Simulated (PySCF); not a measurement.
Point groups of optimised structures. Computed, not measured: PBE0-D3(BJ)/def2-SVP geometry optimisation, gas phase in PySCF. The symmetry is that of the one conformer found, every atom within 0.08 Å of its image; none is proved a minimum here. The geometries of the anions come from a basis without diffuse functions.

Task: Point group, rotor type and polarity of `[CH3:1][C:2](=[O:3])[c:4]1[cH:5][cH:6][c:7]([F:8])[cH:9][cH:10]1` with C1–C2–C4–C5 180°, H–C1–C2–O3 0° (nearest H)?

Result: Cs; near-prolate asymmetric top; symmetry number 1; 2 operations, which sort the 17 atoms into 16 sets; dipole 2.36 D, in the ab plane, which is the mirror; heavy atoms equivalent by symmetry: none.

Task: `[CH3:1][C:2](=[O:3])[c:4]1[cH:5][cH:6][cH:7][c:8]([F:9])[cH:10]1` with C1–C2–C4–C5 180°, H–C1–C2–O3 -1° (nearest H): symmetry, top, dipole?

Result: Cs; asymmetric top; symmetry number 1; 2 operations, which sort the 17 atoms into 16 sets; dipole 1.53 D, in the ab plane, which is the mirror; heavy atoms equivalent by symmetry: none.

Task: `[S:1]=[C:2]1[CH:3]=[CH:4][CH:5]=[CH:6]1`: symmetry, top, dipole?

Result: C2v; asymmetric top; symmetry number 2; 4 operations, which sort the 10 atoms into 6 sets; dipole 2.19 D, along a, the twofold axis; heavy atoms equivalent by symmetry: C3/C6, C4/C5.

Task: `[CH3:1][CH:2]([CH3:3])/[CH:4]=[CH:5]/[Cl:6]` with C1–C2–C4–C5 118°: symmetry, top, dipole?

Result: Cs; near-prolate asymmetric top; symmetry number 1; 2 operations, which sort the 15 atoms into 11 sets; dipole 1.83 D, in the ac plane, which is the mirror; A, B, C = 7213, 1120, 1031 MHz.

Task: `[O:1]=[S:2](=[O:3])([O-:4])[C:5]1=[CH:6][CH:7]=[CH:8][C:9]12[CH2:10][CH2:11]2` (charge -1): symmetry, top, dipole?

Result: Cs; asymmetric top; symmetry number 1; 2 operations, which sort the 18 atoms into 14 sets; dipole about the centre of mass 6.90 D, in the ab plane, which is the mirror; A, B, C = 1688, 935.8, 719.6 MHz; heavy atoms equivalent by symmetry: O1/O4, C10/C11.

Task: Point group, rotor type and polarity of `[SnH2]`?

Result: C2v; near-oblate asymmetric top; symmetry number 2; 4 operations, which sort the 3 atoms into 2 sets; dipole 0.59 D, along b, the twofold axis.

Task: Point group, rotor type and polarity of `FC1=CN=C(F)[N-]1`?

Result: Cs; asymmetric top; symmetry number 1; 2 operations, which sort the 8 atoms into 8 sets; dipole about the centre of mass 1.08 D, in the ab plane, which is the mirror; A, B, C = 7538, 2108, 1647 MHz.

Time and hardware: 7 timed runs behind this (PBE0-D3(BJ)/def2-SVP geometry optimisation; inputs of 3 to 18 atoms) needed 2.3 s to 10 min of wall time each (median 70 s), on one thread of Arm Neoverse V1 or Arm Neoverse V2 (where recorded). Some hosts were shared with other jobs, which can slow a run.
